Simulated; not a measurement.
**fcc Fe (high-temperature phase)**

Computed with r²SCAN-D4 (plane waves, PAW).

Numerical settings: plane-wave cutoff 500 eV, 34×34×34 k mesh, Fermi–Dirac smearing 0.1 eV, spin-polarised with parallel moments, scalar-relativistic PAW data made under PBE.

Cell (relaxed at this level):

Space group Fm-3m (No. 225); a = b = c = 3.6394 Å, α = β = γ = 90.00°

```csv
atom,site,symmetry,x,y,z
Fe,4a,m-3m,0.0000,0.0000,0.0000
```
(The calculation used a cell of 1 atom; values per cell refer to that cell.)

```yaml
band_gap: none
```

Note: a magnet's gap depends somewhat on the PAW data; the magnetic order was assumed, not searched for or taken from measurement.

The computed numbers hold no vibrational or temperature effects.

It cost around 5 core-minutes (rough) of CPU time.

The program is a quantum-chemistry and plane-wave code.
